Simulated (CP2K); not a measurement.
**C2F3 (trifluorovinyl radical): USOS-MP2/MIDI (density fitting, minimax 0, ngrids 5, quadrature points 8)**

What is the energy difference between two shapes of C2F3 (trifluorovinyl radical) at USOS-MP2/MIDI (density fitting, minimax 0, ngrids 5, quadrature points 8)? 

Program for the calculation: CP2K 2026.2.

1 further run of the same task is left out (it didn't finish). Runs told in other sessions of the task aren't counted.

**1. The molecule**

The species is C2F3 (5 atoms), meant as a doublet with charge 0. As SMILES, `F[C]=C(F)F`. The coordinates come from a PBE0-D4/def2-TZVP relaxation.

Bond lengths: F1–C2 1.297 Å, C2–C3 1.311 Å, C3–F4 1.317 Å, C3–F5 1.311 Å. Angles: F1–C2–C3 129.8°, C2–C3–F4 124.9°, C2–C3–F5 123.2°, F4–C3–F5 111.9°.

**2. The energy at USOS-MP2/MIDI (density fitting, minimax 0, ngrids 5, quadrature points 8)**

molecule.inp reads:

```
&FORCE_EVAL
  METHOD Quickstep
  &DFT
    BASIS_SET_FILE_NAME ./midi.basis
    POTENTIAL_FILE_NAME POTENTIAL
    AUTO_BASIS RI_AUX MEDIUM
    SORT_BASIS EXP
    CHARGE 0
    MULTIPLICITY 2
    UNRESTRICTED_KOHN_SHAM T
    # Quickstep
    &QS
      METHOD GAPW
      EPS_DEFAULT 1.0E-10
    &END
    &MGRID
      CUTOFF 280
      REL_CUTOFF 60
      NGRIDS 5
    &END
    &POISSON
      PERIODIC NONE
      POISSON_SOLVER WAVELET
    &END
    &SCF
      SCF_GUESS ATOMIC
      EPS_SCF 1.0E-06
      MAX_SCF 60
      ADDED_MOS 3
      &DIAGONALIZATION
        ALGORITHM STANDARD
      &END
      &MIXING
        METHOD DIRECT_P_MIXING
        ALPHA 0.4
      &END
    &END
    # functional
    &XC
      &XC_FUNCTIONAL NONE
      &END
      &HF
        FRACTION 1
        &SCREENING
          EPS_SCHWARZ 1.0E-09
          SCREEN_ON_INITIAL_P F
        &END
        &INTERACTION_POTENTIAL
          POTENTIAL_TYPE COULOMB
        &END
        &MEMORY
          MAX_MEMORY 1050
        &END
      &END
      # correlation from orbitals
      &WF_CORRELATION
        &RI_SOS_MP2
          QUADRATURE_POINTS 8
        &END
        SCALE_S 1.3
        MEMORY 900
        &INTEGRALS
          ERI_METHOD OS
        &END
        &LOW_SCALING
        &END
      &END
    &END
    # extra output
    &PRINT
      &MOMENTS
        PERIODIC F
        REFERENCE COM
        MAX_MOMENT 1
      &END
      &MO ON
        ENERGIES T
        OCCUPATION_NUMBERS T
        NDIGITS 6
        &EACH
          QS_SCF 0
        &END
        ADD_LAST NUMERIC
      &END
      &HIRSHFELD OFF
      &END
    &END
  &END
  # structure
  &SUBSYS
    # box in angstrom
    &CELL
      ABC [angstrom] 9.5 9.5 9.5
      PERIODIC NONE
    &END
    &COORD
      F      5.463170     3.534645     5.995875
      C      5.392390     4.606955     5.270515
      C      4.758950     4.815975     4.141595
      F      4.036830     3.917645     3.504125
      F      4.775910     5.965355     3.511875
    &END
    &KIND F
      BASIS_SET MIDI
      POTENTIAL ALL
    &END
    &KIND C
      BASIS_SET MIDI
      POTENTIAL ALL
    &END
  &END
&END

&GLOBAL
  PROJECT molecule
  RUN_TYPE ENERGY
  PRINT_LEVEL MEDIUM
&END
```

Command:

```sh
$ OMP_NUM_THREADS=1 cp2k.psmp -i molecule.inp -o molecule.out
```

What it wrote:

```text
CP2K| version string:                                       CP2K version 2026.2
[...]
 GLOBAL| Method name                                                        CP2K
[...]
 GLOBAL| Run type                                                         ENERGY
[...]
 DFT| Spin unrestricted (spin-polarized) Kohn-Sham calculation               UKS
 DFT| Multiplicity                                                             2
[...]
 DFT| Charge                                                                   0
[...]
 QS| Method:                                                                GAPW
[...]
 QS| Density cutoff [a.u.]:                                                140.0
[...]
 QS| Relative density cutoff [a.u.]:                                        30.0
[...]
                             - Atoms:                                          5
[...]
                             - Spherical basis functions:                     45
[...]
 Number of electrons:                                                         20
[...]
     1 P_Mix/Diag. 0.40E+00    1.0     0.21687526      -372.8821539917 -3.73E+02
[...]
    23 DIIS/Diag.  0.95E-06    0.4     0.00000049      -371.7483287477 -2.44E-11
  *** SCF run converged in    23 steps ***
[...]
  Overlap energy of the core charge distribution:               0.00000752223333
  Self energy of the core charge distribution:               -371.91566229249702
  Core Hamiltonian energy:                                    -27.17923903112534
  Hartree energy:                                              58.61120735196496
  Exchange-correlation energy:                                  0.00000000000000
  Hartree-Fock Exchange energy:                               -40.40461993149878
[...]
  Ideal and single determinant S**2 :                    0.750000       0.977650
[...]
                     Mulliken Population Analysis
 #  Atom  Element  Kind  Atomic population (alpha,beta) Net charge  Spin moment
       1     F        1         4.700370     4.645047    -0.345417     0.055324
       2     C        2         3.583627     2.042416     0.373957     1.541210
       3     C        2         2.353326     2.974407     0.672268    -0.621081
       4     F        1         4.689827     4.659956    -0.349782     0.029871
       5     F        1         4.672850     4.678175    -0.351025    -0.005324
 # Total charge and spin       20.000000    19.000000    -0.000000     1.000000
[...]
  Dipole moment [Debye]
    X=  0.4202629E+00 Y=  0.3935868E+00 Z=  0.4449234E+00  Total=      0.7276595
[...]
 ENERGY| Total FORCE_EVAL ( QS ) energy [hartree]           -372.220828734391660
[...]
```

It took 14 s on 1 thread of Arm Neoverse V2, shared host; peak memory 0.44 GiB.

**3. The distorted shape, same level**

mol.inp reads:

```
&GLOBAL
  PROJECT_NAME mol
  RUN_TYPE ENERGY
  PRINT_LEVEL MEDIUM
&END GLOBAL

&FORCE_EVAL
  METHOD Quickstep
  &DFT
    BASIS_SET_FILE_NAME ./midi.basis
    POTENTIAL_FILE_NAME POTENTIAL
    AUTO_BASIS RI_AUX MEDIUM
    SORT_BASIS EXP
    CHARGE 0
    MULTIPLICITY 2
    UKS T
    &QS
      METHOD GAPW
      EPS_DEFAULT 1.0E-10
    &END QS
    &MGRID
      CUTOFF 280
      REL_CUTOFF 60
      NGRIDS 5
    &END MGRID
    &POISSON
      PERIODIC NONE
      POISSON_SOLVER WAVELET
    &END POISSON
    &SCF
      SCF_GUESS ATOMIC
      EPS_SCF 1.0E-06
      MAX_SCF 60
      ADDED_MOS 3
      &DIAGONALIZATION
        ALGORITHM STANDARD
      &END DIAGONALIZATION
      &MIXING
        METHOD DIRECT_P_MIXING
        ALPHA 0.4
      &END MIXING
    &END SCF
    &XC
      &XC_FUNCTIONAL NONE
      &END XC_FUNCTIONAL
      &HF
        FRACTION 1
        &SCREENING
          EPS_SCHWARZ 1.0E-09
          SCREEN_ON_INITIAL_P F
        &END SCREENING
        &INTERACTION_POTENTIAL
          POTENTIAL_TYPE COULOMB
        &END INTERACTION_POTENTIAL
        &MEMORY
          MAX_MEMORY 1050
        &END MEMORY
      &END HF
      &WF_CORRELATION
        &RI_SOS_MP2
          QUADRATURE_POINTS 8
        &END RI_SOS_MP2
        SCALE_S 1.3
        MEMORY 900
        &INTEGRALS
          ERI_METHOD OS
        &END INTEGRALS
        &LOW_SCALING
        &END LOW_SCALING
      &END WF_CORRELATION
    &END XC
    &PRINT
      &MOMENTS
        PERIODIC F
        REFERENCE COM
        MAX_MOMENT 1
      &END MOMENTS
      &MO ON
        ENERGIES T
        OCCUPATION_NUMBERS T
        NDIGITS 6
        &EACH
          QS_SCF 0
        &END EACH
        ADD_LAST NUMERIC
      &END MO
      &HIRSHFELD OFF
      &END HIRSHFELD
    &END PRINT
  &END DFT
  &SUBSYS
    &CELL
      ABC [angstrom] 9.5 9.5 9.5
      PERIODIC NONE
    &END CELL
    &COORD
      F      5.450244     3.531403     5.983734
      C      5.407852     4.618787     5.239054
      C      4.793228     4.795995     4.132136
      F      4.049756     3.907728     3.516266
      F      4.810720     5.968597     3.544126
    &END COORD
    &KIND F
      BASIS_SET MIDI
      POTENTIAL ALL
    &END KIND
    &KIND C
      BASIS_SET MIDI
      POTENTIAL ALL
    &END KIND
  &END SUBSYS
&END FORCE_EVAL
```

Command:

```sh
$ OMP_NUM_THREADS=1 cp2k.psmp -i mol.inp -o mol.out
```

What it wrote:

```text
CP2K| version string:                                       CP2K version 2026.2
[...]
 GLOBAL| Method name                                                        CP2K
[...]
 GLOBAL| Run type                                                         ENERGY
[...]
 DFT| Spin unrestricted (spin-polarized) Kohn-Sham calculation               UKS
 DFT| Multiplicity                                                             2
[...]
 DFT| Charge                                                                   0
[...]
 QS| Method:                                                                GAPW
[...]
 QS| Density cutoff [a.u.]:                                                140.0
[...]
 QS| Relative density cutoff [a.u.]:                                        30.0
[...]
                             - Atoms:                                          5
[...]
                             - Spherical basis functions:                     45
[...]
 Number of electrons:                                                         20
[...]
     1 P_Mix/Diag. 0.40E+00    0.9     0.21643859      -372.9110645059 -3.73E+02
[...]
    26 DIIS/Diag.  0.59E-06    0.4     0.00000089      -371.7472449826 -1.41E-11
  *** SCF run converged in    26 steps ***
[...]
  Overlap energy of the core charge distribution:               0.00001458679556
  Self energy of the core charge distribution:               -371.91566229249702
  Core Hamiltonian energy:                                    -27.14848195226109
  Hartree energy:                                              58.57532078444643
  Exchange-correlation energy:                                  0.00000000000000
  Hartree-Fock Exchange energy:                               -40.41490285742704
[...]
  Ideal and single determinant S**2 :                    0.750000       0.931097
[...]
                     Mulliken Population Analysis
 #  Atom  Element  Kind  Atomic population (alpha,beta) Net charge  Spin moment
       1     F        1         4.700328     4.649658    -0.349986     0.050670
       2     C        2         3.558763     2.069582     0.371655     1.489181
       3     C        2         2.378031     2.943596     0.678373    -0.565565
       4     F        1         4.687088     4.658953    -0.346042     0.028135
       5     F        1         4.675790     4.678211    -0.354002    -0.002421
 # Total charge and spin       20.000000    19.000000    -0.000000     1.000000
[...]
  Dipole moment [Debye]
    X=  0.4075267E+00 Y=  0.4084075E+00 Z=  0.2831655E+00  Total=      0.6426954
[...]
 ENERGY| Total FORCE_EVAL ( QS ) energy [hartree]           -372.221395239434116
[...]
```

It took 14 s on 1 thread of Arm Neoverse V2, shared host; peak memory 0.44 GiB.

**4. Outcome**

Level: USOS-MP2/MIDI (density fitting, minimax 0, ngrids 5, quadrature points 8).

| quantity | value |
| --- | --- |
| first shape: total energy | -372.22083 Eh |
| first shape: dipole moment (of the density that the program reports) | 0.73 D |
| first shape: HOMO energy (Hartree–Fock orbitals) (highest over α and β) | -11.01 eV |
| first shape: LUMO energy (Hartree–Fock orbitals) (lowest over α and β) | 1.79 eV |
| first shape: correlation energy | -472.5 mEh |
| first shape: ⟨S²⟩ of the reference determinant | 0.978 |
| distorted shape: total energy | -372.22140 Eh |
| distorted shape: dipole moment (of the density that the program reports) | 0.64 D |
| distorted shape: HOMO energy (Hartree–Fock orbitals) (highest over α and β) | -11.14 eV |
| distorted shape: LUMO energy (Hartree–Fock orbitals) (lowest over α and β) | 1.69 eV |
| distorted shape: correlation energy | -474.2 mEh |
| distorted shape: ⟨S²⟩ of the reference determinant | 0.931 |
| energy change with the atoms displaced | -0.015 eV |

**Reading.** With the atoms displaced the energy falls by 0.02 eV (1.5 kJ/mol). The first shape isn't relaxed at this level, so the change isn't measured from a minimum. ⟨S²⟩ (first shape) is 0.98 where a pure doublet has 0.75: the reference is spin-contaminated. ⟨S²⟩ (distorted shape) is 0.93 where a pure doublet has 0.75: the reference is spin-contaminated.
